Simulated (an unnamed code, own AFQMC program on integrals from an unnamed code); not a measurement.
## CH5AlFN, singlet: AFQMC among the cluster methods

```
atom    x (Å)    y (Å)    z (Å)
   C  -0.2414   0.6727  -1.0650
   N  -0.4855  -0.2859  -0.0102
  Al   0.5482  -0.7388   1.3484
   F   2.0282   0.0197   1.4793
   H  -0.9864   1.4895  -1.0789
   H   0.7453   1.1408  -0.9288
   H  -0.2429   0.2103  -2.0693
   H  -1.3900  -0.7393  -0.1031
   H   0.1130  -1.8154   2.4104
```

Basis def2-TZVP. Only valence electrons are correlated. The unnamed code and our own AFQMC program on the same integrals; the CISD trial comes from CCSD amplitudes, and released means the phaseless constraint is let go. Uncertainties: one standard error, sampling alone.

Determinant: RHF, the one that the program's search chose, which needn't be the lowest solution. The geometry is a PBE0/def2-SVP stationary point of this or a neighbouring charge and spin state.

No full CI on the walks' own integrals is used here. The released AFQMC energy serves as the reference, which it does only where one determinant dominates, the energy is flat over the last release times and near the phaseless one (40 meV or 2 meV an electron, half that with transition metals). On small molecules, where full CI could be run and the noise was under 10 meV, such values lay within 10 meV of it in 19 cases of 20, a flattering rate, since the rule was set on those same cases; what remains of the bias isn't in the error bar.

Cautions: the released value is read at 0.60 1/Eh with a noise of 12 meV, more than in the cases checked (meV from the phaseless value at times in 1/Eh: 0 ± 7 at 0.20, -9 ± 9 at 0.40, -12 ± 12 at 0.60).

* T1 diagnostic: 0.0119
* weight of the determinant in the CISD state: 0.816
* size of the correlated space: 24 electrons in 152 orbitals

Reference: AFQMC with the constraint released, correlation energy -20.709 ± 0.012 eV.

```csv
level,E − E(reference) (kcal/mol),share of correlation (%)
HF,477.57 ± 0.28,0.00
MP2,34.37 ± 0.28,92.80
CCSD,16.13 ± 0.28,96.62
CCSD(T),1.01 ± 0.28,99.79
ph-AFQMC/HF,-3.64 ± 0.94,100.76
ph-AFQMC/CISD,0.27 ± 0.34,99.94
```

Released energies are given only where the last usable release times agree within the noise; a slower fall can still hide under it.

Wall-clock times with 9 atoms in the input: CCSD(T)/def2-TZVP in the unnamed code, 16 s on one NVIDIA H100 GPU, with one thread of AMD EPYC 7R13 (Zen 3). The times give a sense of scale. The hosts and some GPUs were shared, and the unnamed code was a development build.
